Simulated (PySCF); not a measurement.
## Atomic charges by several schemes

Species: C4H7NO.
Cartesian coordinates in Å at the GFN2-xTB level; atoms count from 1:
```xyz
13
C4H7NO angstrom
C     -0.9351    1.3640    0.8360
C     -0.3634    0.3446    0.2030
C     -1.1275   -0.7086   -0.5263
N      1.0359    0.2357    0.2102
C      1.8200   -0.7096   -0.3624
O      1.4726   -1.6635   -1.0073
H     -0.3606    2.1121    1.3556
H     -2.0017    1.4805    0.8527
H     -0.9106   -1.6899   -0.1093
H     -0.8322   -0.7325   -1.5733
H     -2.1935   -0.5126   -0.4554
H      1.5028    0.9748    0.7176
H      2.8887   -0.4947   -0.1588
```

Density: PBE0/pcSseg-1 (PySCF); schemes: Mulliken, IAO, Hirshfeld and ESP-fitted. Isolated species at its GFN2-xTB geometry (one conformer only).

Q: Atoms with like bonding are taken together and averaged. At which atom do the 4 schemes differ most?

A: At C2: from -0.129 (Mulliken) to +0.604 e (ESP-fitted), 0.733 e apart.

Q: Which atoms carry the highest charge in the Mulliken, IAO, Hirshfeld and ESP-fitted schemes?

A: The schemes don't all agree: Mulliken C5 (+0.400); IAO C5 (+0.304); Hirshfeld H12 (+0.141); ESP-fitted C2 (+0.604).

Q: Which atoms carry the lowest charge in the Mulliken, IAO, Hirshfeld and ESP-fitted schemes?

A: The schemes don't all agree: Mulliken N4 (-0.462); IAO O6 (-0.468); Hirshfeld O6 (-0.259); ESP-fitted C1 (-0.844).

Q: Tabulate the Mulliken, IAO, Hirshfeld and ESP-fitted charges.

A: In e; atoms taken as equivalent share a row and are averaged (×n: the atom named and its like, n in all):

| atom | environment | Mulliken | IAO | Hirshfeld | ESP-fitted |
| --- | --- | --- | --- | --- | --- |
| C1 | terminal =CH2 carbon | -0.152 | -0.397 | -0.149 | -0.844 |
| C2 | vinylic carbon bearing nitrogen | -0.129 | +0.132 | +0.062 | +0.604 |
| C3 | allylic carbon | -0.132 | -0.428 | -0.121 | -0.683 |
| N4 | amide nitrogen | -0.462 | -0.305 | -0.084 | -0.593 |
| C5 | amide carbonyl carbon | +0.400 | +0.304 | +0.140 | +0.547 |
| O6 | amide oxygen | -0.421 | -0.468 | -0.259 | -0.518 |
| H7 | vinylic hydrogen | +0.103 | +0.139 | +0.038 | +0.254 |
| H8 | vinylic hydrogen | +0.115 | +0.157 | +0.045 | +0.274 |
| H9/H10/H11 | methyl hydrogen | +0.137 | +0.163 | +0.047 | +0.208 |
| H12 | amide N–H hydrogen | +0.195 | +0.278 | +0.141 | +0.332 |
| H13 | formyl hydrogen | +0.071 | +0.100 | +0.044 | +0.003 |

Mean size of the charges over all atoms: ESP-fitted 0.406 e, IAO 0.246 e, Mulliken 0.199 e, Hirshfeld 0.094 e. Each set sums to the total charge, 0, to within 0.001 e. The ESP scheme is a least-squares fit of atom-centred charges to the potential on four shells outside the van der Waals surface, with the total charge fixed. The Hirshfeld scheme divides the density at each point in proportion to the densities of the neutral, spherically averaged free atoms.

Some averages cover members that differ in this geometry: H9/H10/H11, ESP-fitted +0.173 to +0.226; H9/H10/H11, Mulliken +0.120 to +0.146 e.

Q: How many electrons does the IAO scheme count on C5?

A: Z − q = 6 − (+0.304) = 5.696.

Q: Sum the charges by element, for elements with more than one atom.

A: 
| element | atoms | Mulliken | IAO | Hirshfeld | ESP-fitted |
| --- | --- | --- | --- | --- | --- |
| C | 4 | -0.012 | -0.390 | -0.068 | -0.376 |
| H | 7 | +0.896 | +1.163 | +0.411 | +1.487 |

Q: How closely do the schemes follow one another over all atoms?

A: Correlation coefficient and root-mean-square difference: IAO with Hirshfeld 0.96, 0.168 e; IAO with ESP-fitted 0.94, 0.228 e; Hirshfeld with ESP-fitted 0.88, 0.372 e; Mulliken with IAO 0.85, 0.143 e; Mulliken with Hirshfeld 0.84, 0.155 e; Mulliken with ESP-fitted 0.74, 0.334 e.

Time and hardware: the PBE0/pcSseg-1 NMR shielding run behind this (13 atoms in its input) took 12 s (wall time) on one thread of Intel Xeon 6975P-C, with a peak memory of 0.65 GiB. The host was shared with other jobs.
